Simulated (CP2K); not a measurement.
# PN (phosphorus nitride): IPEA1-xTB

We compute energy and gradient of PN (phosphorus nitride). 

The calculation is run with CP2K 2026.2.

3 further runs of the same task are left out: 3 set aside as unsound or not needed.

## 1. The system as given

PN has 2 atoms, charge 0, and is taken as a singlet. As SMILES, `N#P`. Geometry: the measured bond length.

Bond lengths: N1–P2 1.491 Å.

## 2. Energy and forces at IPEA1-xTB

File molecule.xyz:

```xyz
2

N      0.000000     0.000000     0.000000
P      0.000000     0.000000     1.490866
```

File molecule.inp:

```
&GLOBAL
  PROJECT_NAME molecule
  RUN_TYPE ENERGY_FORCE
  PRINT_LEVEL MEDIUM
&END GLOBAL

&FORCE_EVAL
  METHOD QS
  &DFT
    CHARGE 0
    MULTIPLICITY 1
    &QS
      METHOD XTB
      EPS_DEFAULT 1.0E-10
      &XTB
        GFN_TYPE TBLITE
        &TBLITE
          METHOD IPEA1
        &END TBLITE
        CHECK_ATOMIC_CHARGES F
      &END XTB
    &END QS
    &POISSON
      PERIODIC NONE
      POISSON_SOLVER ANALYTIC
    &END POISSON
    &SCF
      SCF_GUESS ATOMIC
      EPS_SCF 1.0E-06
      MAX_SCF 53
      ADDED_MOS 8
      &DIAGONALIZATION
        ALGORITHM STANDARD
      &END DIAGONALIZATION
      &MIXING
        METHOD DIRECT_P_MIXING
        ALPHA 0.2
      &END MIXING
      &SMEAR ON
        METHOD FERMI_DIRAC
        ELECTRONIC_TEMPERATURE [K] 300
      &END SMEAR
    &END SCF
    &PRINT
      &MOMENTS
        PERIODIC F
        REFERENCE COM
        MAX_MOMENT 1
      &END MOMENTS
      &MO ON
        ENERGIES T
        OCCUPATION_NUMBERS T
        NDIGITS 6
        &EACH
          QS_SCF 0
        &END EACH
        ADD_LAST NUMERIC
      &END MO
      &HIRSHFELD OFF
      &END HIRSHFELD
    &END PRINT
  &END DFT
  &SUBSYS
    &CELL
      ABC [angstrom] 10 10 11.5
      PERIODIC NONE
    &END CELL
    &TOPOLOGY
      COORD_FILE_NAME molecule.xyz
      COORD_FILE_FORMAT XYZ
      &CENTER_COORDINATES
      &END CENTER_COORDINATES
    &END TOPOLOGY
  &END SUBSYS
  &PRINT
    &FORCES ON
    &END FORCES
  &END PRINT
&END FORCE_EVAL
```

Launch:

```sh
OMP_NUM_THREADS=1 cp2k.psmp -i molecule.inp -o molecule.out
```

The log of the run:

```text
CP2K| version string:                                       CP2K version 2026.2
[...]
 GLOBAL| Method name                                                        CP2K
[...]
 GLOBAL| Run type                                                   ENERGY_FORCE
[...]
                             - Atoms:                                          2
[...]
                             - Spherical basis functions:                     14
[...]
 Number of electrons:                                                         10
[...]
  *** SCF run converged in    12 steps ***
[...]
  Fermi energy:                                                -0.37938063019833
[...]
 TB_DIPOLE| Moment [Debye]          0.00000000       0.00000000       1.80723808
 TB_DIPOLE| Derivative [a.u.]       0.00000000       0.00000000       0.00000000
[...]
 ENERGY| Total FORCE_EVAL ( QS ) energy [hartree]             -6.230677514137049
 FORCES| Atomic forces [hartree/bohr]
 FORCES|   Atom     x               y               z               |f|
 FORCES|      1  4.24363154E-17 -3.66760301E-17  1.87774625E-02   1.87774625E-02
 FORCES|      2 -4.24363154E-17  3.66760301E-17 -1.87774625E-02   1.87774625E-02
 FORCES| Sum     0.00000000E+00  0.00000000E+00  0.00000000E+00
 FORCES| Total atomic force                                       0.00000000E+00
[...]
```

Run time: 0.84 s. Hardware: 1 thread of Intel Xeon 6975P-C (Granite Rapids), shared host; peak memory 0.19 GiB.

## 3. Summary of results

At IPEA1-xTB:

```
                                 quantity        value
                             total energy  -6.23068 Eh
dipole moment (from atomic charges alone)       1.81 D
                              HOMO energy    -12.89 eV
                              LUMO energy     -9.39 eV
                            HOMO–LUMO gap      3.49 eV
                 largest force on an atom   0.966 eV/Å
```

What this shows: The dipole comes from point charges on the atoms alone, without atomic dipoles, so it is partial. The largest force is 0.97 eV/Å: the shape isn't a stationary point for this species at this level.
